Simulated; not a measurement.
The input, for the program:

```yaml
crystal:
  periodic: [false, false, false]
  atoms:
    - {symbol: Ge, position_ang: [0.000000, -0.091093, 1.580819]}
    - {symbol: B, position_ang: [0.000000, 1.017297, 0.000000]}
    - {symbol: Ge, position_ang: [0.000000, -0.091093, -1.580819]}
    - {symbol: H, position_ang: [0.000000, 2.218380, 0.000000]}
basis:
  gaussian: {orbitals: 6-31G}
magnetization: {spin_polarized: true, initial_magnetization: 2}
hamiltonian: {xc: {name: r2SCAN}}
correlation: {method: bccd, electrons: outside_noble_gas}
output: {forces: true}
```

```sh
$ dft run in.yaml --threads 1 --pin off --events-out ev --progress --plain --max-ram 2393MiB
```

Output:

```
658 factors; integrals over basis functions are off by at most 3.8e-4 eV
mean field evaluation 1: about -113699.9272 eV, gradient 2.8e1 eV
mean field evaluation 2: about -113699.9262 eV, gradient 2.8e1 eV
mean field evaluation 4: about -113704.7329 eV, gradient 5.8e0 eV
mean field evaluation 8: about -113705.0830 eV, gradient 1.3e-1 eV
mean field evaluation 16: about -113705.0831 eV, gradient 6.7e-5 eV
mean field evaluation 32: about -113704.7065 eV, gradient 1.2e-6 eV
mean field evaluation 64: about -113704.2299 eV, gradient 6.0e-1 eV
mean field evaluation 96: about -113704.7059 eV, gradient 1.5e-1 eV
mean field evaluation 128: about -113700.0657 eV, gradient 8.6e0 eV
mean field evaluation 160: about -113700.2270 eV, gradient 3.1e0 eV
mean field -113705.08305524 eV, -4178.5847302067 hartree, gradient 4.9e-6 eV, S^2 2.003876; 16 other end points of the search recorded, 0 dependent functions left out
29 core orbitals not correlated: weight in the atoms' cores, before any rotation towards them, 0.997 or more for the frozen orbitals, at most 0.001 for the correlated occupied ones
reference -113612.18454409 eV, -4175.1707728906 hartree; 7, 5 occupied and 33, 35 virtual orbitals, 658 factors
second order -4.96777121 eV of doubles, -0.30353850 eV of singles
cycle   1  -5.11244787 eV  change    1.5e-1 eV  update   1.1e-1
cycle   2  -5.34144358 eV  change   -2.3e-1 eV  update   3.5e-2
cycle   3  -5.41005148 eV  change   -6.9e-2 eV  update   1.7e-2
cycle   4  -5.41394949 eV  change   -3.9e-3 eV  update   7.2e-3
cycle   5  -5.41312320 eV  change    8.3e-4 eV  update   3.3e-3
cycle   6  -5.41234021 eV  change    7.8e-4 eV  update   1.4e-3
cycle   7  -5.41253729 eV  change   -2.0e-4 eV  update   7.1e-4
cycle   8  -5.41273537 eV  change   -2.0e-4 eV  update   4.1e-4
cycle   9  -5.41265462 eV  change    8.1e-5 eV  update   2.3e-4
cycle  10  -5.41270121 eV  change   -4.7e-5 eV  update   1.0e-4
cycle  11  -5.41272221 eV  change   -2.1e-5 eV  update   4.2e-5
cycle  12  -5.41271158 eV  change    1.1e-5 eV  update   2.0e-5
cycle  13  -5.41271744 eV  change   -5.9e-6 eV  update   1.0e-5
cycle  14  -5.41270945 eV  change    8.0e-6 eV  update   6.0e-6
cycle  15  -5.41271215 eV  change   -2.7e-6 eV  update   3.1e-6
cycle  16  -5.41271272 eV  change   -5.8e-7 eV  update   1.4e-6
cycle  17  -5.41271303 eV  change   -3.1e-7 eV  update   7.4e-7
cycle  18  -5.41271313 eV  change   -1.0e-7 eV  update   4.4e-7
cycle  19  -5.41271296 eV  change    1.7e-7 eV  update   2.2e-7
cycle  20  -5.41271289 eV  change    7.8e-8 eV  update   1.1e-7
WARN: the results are in doubt because among natural orbitals full CI differs from the method by -0.167 eV
the calculation of the forces begins
Total energy: -113617.59725697 eV, -4175.3696864203 hartree
Atom 0 at     0.000000    -0.091093     1.580819 Å, force    -0.000000    -1.238775     0.188213 eV/Å
Atom 1 at     0.000000     1.017297     0.000000 Å, force     0.000000     2.473280    -0.000000 eV/Å
Atom 2 at     0.000000    -0.091093    -1.580819 Å, force    -0.000000    -1.238775    -0.188213 eV/Å
Atom 3 at     0.000000     2.218380     0.000000 Å, force    -0.000000     0.004270     0.000000 eV/Å
Dipole moment:     0.000000    -0.105256     0.000000 e Å
In doubt: among natural orbitals full CI differs from the method by -0.167 eV
```

Forces (eV/Å):
```
Ge   0.000 -1.239  0.188
B    0.000  2.473  0.000
Ge   0.000 -1.239 -0.188
H    0.000  0.004  0.000
```

Ran on 1 thread of Arm Neoverse V1, shared host: 66 s wall, 0.26 GiB peak host memory.
